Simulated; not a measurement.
Input file for the program: R-CCSD(T)/aug-cc-pVDZ on C2H2 (SMILES C#C) with ghost functions.

Input:
```yaml
crystal:
  periodic: [false, false, false]
  atoms:
    - {symbol: C, position_ang: [-0.25987322, -0.20793215, 0.02192014]}
    - {symbol: C, position_ang: [0.69974007, 0.47245977, 0.24396862]}
    - {symbol: H, position_ang: [-1.11269020, -0.81227729, -0.17069917]}
    - {symbol: H, position_ang: [1.55059424, 1.07552747, 0.44889825]}
basis:
  gaussian:
    orbitals: aug-cc-pVDZ
    ghost_atoms:
      - {symbol: O, position_ang: [-1.22060124, -0.83755856, 3.10823029]}
      - {symbol: C, position_ang: [-0.29078035, -0.17549460, 3.31211907]}
      - {symbol: O, position_ang: [0.63622013, 0.48485794, 3.53382269]}
magnetization: {spin_polarized: false}
correlation: {method: ccsd_t, electrons: outside_noble_gas}
scf: {lower_state_search: off}
```

Predict the final total energy.

-77.1196 hartree (reference determinant -76.8288, T1 diagnostic 0.012).

How many basis functions does it have, and what does it roughly cost on one machine?

133 functions; roughly 7 core-seconds.
